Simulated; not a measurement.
Molecule: C2H4BO2, net charge 0, doublet state. SMILES: C=CB([O])O
Geometry from a B3LYP-D3(BJ)/def2-TZVP optimisation:
```xyz
9

C     -1.7222    -0.6216    -0.7172
C     -0.9681    -0.4387     0.3644
B      0.4718     0.1658     0.2350
O      1.1931     0.3304     1.3592
O      0.9761     0.5152    -0.9938
H     -1.3654    -0.3605    -1.7067
H     -2.7218    -1.0382    -0.6538
H     -1.3523    -0.7095     1.3411
H      1.8684     0.8767    -0.9615
```
Charge 0, spin multiplicity 2.

Wanted: enthalpy of formation at 298 K, in kcal/mol. Conventions: no dispersion term unless named; no spin-orbit coupling; UHF or UKS for open shells; 6-31G* and kin with 6d, 5d where marked; non-relativistic. Ab initio and DFT rows: single points at B3LYP-D3(BJ) geometries, with unscaled harmonic terms from B3LYP/6-31G* at its own minima, enthalpies of formation by atomisation with measured atoms.

```tsv
species	coefficient	E at PBE/6-31G*, Eh	E at wB97X-V/def2-TZVPD, Eh	H(298 K) - E, kcal/mol
C=CB([O])O	+1	-253.61137	-253.94819	44.03
B atom	-1	-24.60094	-24.65384	-
C atom	-2	-37.78288	-37.84665	-
H atom	-4	-0.49743	-0.50049	-
O atom	-2	-74.97380	-75.06921	-
```

The atoms take no thermal term, since their enthalpies of formation at 0 K are used: the result is the sum of coefficient times E, plus the molecule's thermal term, plus number times (enthalpy of formation minus H(298) - H(0)) over the atoms. Measured values of the atoms (G2/97 table in ASE), kcal/mol:

```
atom  number  enthalpy of formation of the gas at 0 K  H(298) - H(0) of the element's standard state
----  ------  ---------------------------------------  ---------------------------------------------
B          1                                   136.20                                           0.29
C          2                                   169.98                                           0.25
H          4                                    51.63                                           1.01
O          2                                    58.99                                           1.04
```

 1 Eh = 627.5095 kcal/mol.

Q: Work the quantity out at each level.

A: 
- PBE/6-31G*: the sum of coefficient times E is -1.50735 Eh, or -945.88 kcal/mol; the thermal terms add 44.03; the atoms' measured terms add 793.75. Result: -108.1 kcal/mol.
- wB97X-V/def2-TZVPD: the sum of coefficient times E is -1.46067 Eh, or -916.58 kcal/mol; the thermal terms add 44.03; the atoms' measured terms add 793.75. Result: -78.8 kcal/mol.
